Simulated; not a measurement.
**Molecular dynamics of BFH3N**

Input:

```yaml
crystal:
  periodic: [false, false, false]
  atoms:
    - { symbol: B, position_ang: [-0.007536, -0.00475, 0.074459] }
    - { symbol: "N", position_ang: [0.001823, -0.000465, 1.475331] }
    - { symbol: H, position_ang: [-0.846356, -0.104396, 2.029474] }
    - { symbol: H, position_ang: [0.855877, 0.106667, 2.024782] }
    - { symbol: F, position_ang: [1.152588, 0.137575, -0.597204] }
    - { symbol: H, position_ang: [-1.043798, -0.134631, -0.551842] }
basis:
  gaussian: { orbitals: def2-SVP }
hamiltonian:
  xc: pbe
md:
  timestep: 3.0
  n_steps: 40
  ensemble: nvt_nose_hoover
  temperature: 700.0
  initial_velocities: maxwell_boltzmann
  seed: 200760
```

Run as:

```bash
$ dft run input.yaml --threads 1 --pin off --max-ram 2048MiB --backend cpu --events-out ev --progress --plain --runs-dir out
```

It starts from a relaxed structure.

Output, in part (warnings, step lines, the closing report, with atoms numbered from 0):

```
WARN: mean field -4893.69320124 eV, -179.8399080811 hartree, gradient 2.7e-6 eV, S^2 0.000000; 1 other end points of the search recorded, 0 dependent functions left out; starts or descents were cut at the limit of passes or no minimum was shown, so a lower state may exist
WARN: mean field -4893.70859946 eV, -179.8404739555 hartree, gradient 9.7e-10 eV, S^2 0.000000; 0 other end points of the search recorded, 0 dependent functions left out; starts or descents were cut at the limit of passes or no minimum was shown, so a lower state may exist
md step     0: t =     0.00 fs  T =   700.0 K  F+E_penalty+E_count = -4925.34590621 eV  E_kin = 0.361928 eV  conserved = -4924.98397821 eV  (24 SCF iters)
md step     1: t =     3.00 fs  T =   373.1 K  F+E_penalty+E_count = -4924.95988890 eV  E_kin = 0.192909 eV  conserved = -4924.76700004 eV  (27 SCF iters)
md step     2: t =     6.00 fs  T =   202.9 K  F+E_penalty+E_count = -4924.96808333 eV  E_kin = 0.104896 eV  conserved = -4924.86332955 eV  (26 SCF iters)
md step     3: t =     9.00 fs  T =   177.1 K  F+E_penalty+E_count = -4924.86298038 eV  E_kin = 0.091552 eV  conserved = -4924.77177707 eV  (27 SCF iters)
md step     4: t =    12.00 fs  T =   432.5 K  F+E_penalty+E_count = -4925.17217858 eV  E_kin = 0.223606 eV  conserved = -4924.94947314 eV  (27 SCF iters)
md step     5: t =    15.00 fs  T =   684.3 K  F+E_penalty+E_count = -4924.82073034 eV  E_kin = 0.353797 eV  conserved = -4924.46902202 eV  (26 SCF iters)
md step     6: t =    18.00 fs  T =   746.9 K  F+E_penalty+E_count = -4923.44094001 eV  E_kin = 0.386172 eV  conserved = -4923.05841645 eV  (32 SCF iters)
md step     7: t =    21.00 fs  T =   857.9 K  F+E_penalty+E_count = -4923.35590753 eV  E_kin = 0.443544 eV  conserved = -4922.91771135 eV  (27 SCF iters)
md step     8: t =    24.00 fs  T =   406.0 K  F+E_penalty+E_count = -4924.50546661 eV  E_kin = 0.209899 eV  conserved = -4924.30218444 eV  (31 SCF iters)
md step     9: t =    27.00 fs  T =  1382.7 K  F+E_penalty+E_count = -4923.69997863 eV  E_kin = 0.714891 eV  conserved = -4922.99362896 eV  (32 SCF iters)
md step    10: t =    30.00 fs  T =  2545.7 K  F+E_penalty+E_count = -4922.13401542 eV  E_kin = 1.316254 eV  conserved = -4920.82853960 eV  (33 SCF iters)
md step    11: t =    33.00 fs  T =  7916.4 K  F+E_penalty+E_count = -4919.37731470 eV  E_kin = 4.093082 eV  conserved = -4915.28101469 eV  (34 SCF iters)
md step    12: t =    36.00 fs  T = 50948.9 K  F+E_penalty+E_count = -4918.15897824 eV  E_kin = 26.342619 eV  conserved = -4891.06432696 eV  (66 SCF iters)
md step    13: t =    39.00 fs  T = 938643.2 K  F+E_penalty+E_count = -4879.60284482 eV  E_kin = 485.316082 eV  conserved = -4091.17138236 eV  (37 SCF iters)
md step    14: t =    42.00 fs  T = 1872912.8 K  F+E_penalty+E_count = -4755.42384185 eV  E_kin = 968.370834 eV  conserved = -1211.94391457 eV  (67 SCF iters)
md step    15: t =    45.00 fs  T = 1048344.9 K  F+E_penalty+E_count = -4896.03612917 eV  E_kin = 542.036244 eV  conserved = 159.24821543 eV  (342 SCF iters)
md step    16: t =    48.00 fs  T = 162155.3 K  F+E_penalty+E_count = -4894.96293432 eV  E_kin = 83.840770 eV  conserved = 159.05351210 eV  (284 SCF iters)
md step    17: t =    51.00 fs  T = 44105.0 K  F+E_penalty+E_count = -4895.04624468 eV  E_kin = 22.804028 eV  conserved = 159.06315089 eV  (371 SCF iters)
md step    18: t =    54.00 fs  T = 16471.7 K  F+E_penalty+E_count = -4895.53074698 eV  E_kin = 8.516506 eV  conserved = 159.10923328 eV  (1425 SCF iters)
md step    19: t =    57.00 fs  T =  8836.7 K  F+E_penalty+E_count = -4896.79199541 eV  E_kin = 4.568905 eV  conserved = 159.29293148 eV  (440 SCF iters)
md step    20: t =    60.00 fs  T =  7892.4 K  F+E_penalty+E_count = -4900.14751064 eV  E_kin = 4.080664 eV  conserved = 158.70601214 eV  (447 SCF iters)
md step    21: t =    63.00 fs  T = 2248439.0 K  F+E_penalty+E_count = -4791.85722881 eV  E_kin = 1162.532895 eV  conserved = 9444.45797118 eV  (565 SCF iters)
md step    22: t =    66.00 fs  T = 1835378.9 K  F+E_penalty+E_count = -4893.69320124 eV  E_kin = 948.964311 eV  conserved = 21994.90779874 eV  (1856 SCF iters)
md step    23: t =    69.00 fs  T = 97135.0 K  F+E_penalty+E_count = -4893.69707445 eV  E_kin = 50.222703 eV  conserved = 21994.90767508 eV  (1564 SCF iters)
md step    24: t =    72.00 fs  T = 15213.3 K  F+E_penalty+E_count = -4893.69805726 eV  E_kin = 7.865880 eV  conserved = 21994.90767098 eV  (858 SCF iters)
md step    25: t =    75.00 fs  T =  3649.3 K  F+E_penalty+E_count = -4893.69885635 eV  E_kin = 1.886811 eV  conserved = 21994.90767126 eV  (1329 SCF iters)
md step    26: t =    78.00 fs  T =  1105.0 K  F+E_penalty+E_count = -4893.69976642 eV  E_kin = 0.571339 eV  conserved = 21994.90767234 eV  (1283 SCF iters)
md step    27: t =    81.00 fs  T =   389.3 K  F+E_penalty+E_count = -4893.70083250 eV  E_kin = 0.201280 eV  conserved = 21994.90767382 eV  (880 SCF iters)
md step    28: t =    84.00 fs  T =   153.4 K  F+E_penalty+E_count = -4893.70206042 eV  E_kin = 0.079317 eV  conserved = 21994.90767564 eV  (1100 SCF iters)
md step    29: t =    87.00 fs  T =    66.6 K  F+E_penalty+E_count = -4893.70344995 eV  E_kin = 0.034421 eV  conserved = 21994.90767776 eV  (648 SCF iters)
md step    30: t =    90.00 fs  T =    32.0 K  F+E_penalty+E_count = -4893.70500131 eV  E_kin = 0.016530 eV  conserved = 21994.90768018 eV  (670 SCF iters)
md step    31: t =    93.00 fs  T =    17.4 K  F+E_penalty+E_count = -4893.70671650 eV  E_kin = 0.009012 eV  conserved = 21994.90768293 eV  (606 SCF iters)
md step    32: t =    96.00 fs  T =    11.2 K  F+E_penalty+E_count = -4893.70859946 eV  E_kin = 0.005783 eV  conserved = 21994.90768600 eV  (606 SCF iters)
md step    33: t =    99.00 fs  T =     8.6 K  F+E_penalty+E_count = -4893.71065602 eV  E_kin = 0.004442 eV  conserved = 21994.90768942 eV  (610 SCF iters)
md step    34: t =   102.00 fs  T =     7.7 K  F+E_penalty+E_count = -4893.71289385 eV  E_kin = 0.003983 eV  conserved = 21994.90769323 eV  (612 SCF iters)
md step    35: t =   105.00 fs  T =     7.7 K  F+E_penalty+E_count = -4893.71532244 eV  E_kin = 0.003963 eV  conserved = 21994.90769745 eV  (586 SCF iters)
md step    36: t =   108.00 fs  T =     8.1 K  F+E_penalty+E_count = -4893.71795323 eV  E_kin = 0.004178 eV  conserved = 21994.90770213 eV  (581 SCF iters)
md step    37: t =   111.00 fs  T =     8.8 K  F+E_penalty+E_count = -4893.72079966 eV  E_kin = 0.004535 eV  conserved = 21994.90770731 eV  (617 SCF iters)
md step    38: t =   114.00 fs  T =     9.6 K  F+E_penalty+E_count = -4893.72387736 eV  E_kin = 0.004987 eV  conserved = 21994.90771304 eV  (617 SCF iters)
md step    39: t =   117.00 fs  T =    10.7 K  F+E_penalty+E_count = -4893.72720432 eV  E_kin = 0.005516 eV  conserved = 21994.90771938 eV  (582 SCF iters)
md step    40: t =   120.00 fs  T =    11.8 K  F+E_penalty+E_count = -4893.73080123 eV  E_kin = 0.006113 eV  conserved = 21994.90772643 eV  (3684 SCF iters)
Total energy: -4893.73089105 eV, -179.8412931562 hartree
Atom 0 at    -4.595536    -3.856110    -2.123305 Å, force     0.011190     0.006134     0.001288 eV/Å
Atom 1 at     3.983388     3.472889     1.481371 Å, force     0.017497    -0.221983    -0.137660 eV/Å
Atom 2 at   -15.078200    -7.135818    25.377856 Å, force     0.000009    -0.000016    -0.000050 eV/Å
Atom 3 at     5.058729     0.448210     5.132248 Å, force    -0.015276     0.042756    -0.051471 eV/Å
Atom 4 at     4.014443     0.891834    -1.243795 Å, force    -0.013431     0.173101     0.187900 eV/Å
Atom 5 at   -51.078488   -14.623101     8.664349 Å, force     0.000010     0.000008    -0.000007 eV/Å
Dipole moment:    -0.926310    -0.904053    -1.199170 e Å
```

All steps were run. The conserved energy changed by up to 4.5e+06 meV per atom, so the integration failed: the time step of 3 fs is too long for the fastest motions that this run met, and the later frames carry no physical meaning.

Parted: B1–N2 1.40 → 11.85 Å, B1–F5 1.35 → 9.87 Å, B1–H6 1.22 → 48.92 Å, N2–H3 1.02 → 32.36 Å, N2–H4 1.02 → 4.86 Å. It ends as B + F + H + H + H + N. Pairs count as bonded within 1.25 times the sum of covalent radii (0.12 Å more for H–H).

Last frame:

```xyz
6
Properties=species:S:1:pos:R:3
B -4.596 -3.856 -2.123
N 3.983 3.473 1.481
H -15.078 -7.136 25.378
H 5.059 0.448 5.132
F 4.014 0.892 -1.244
H -51.078 -14.623 8.664
```

The run took 5.3 min on 1 thread of Arm Neoverse V1, with other jobs on the host, peak memory 0.095 GiB.
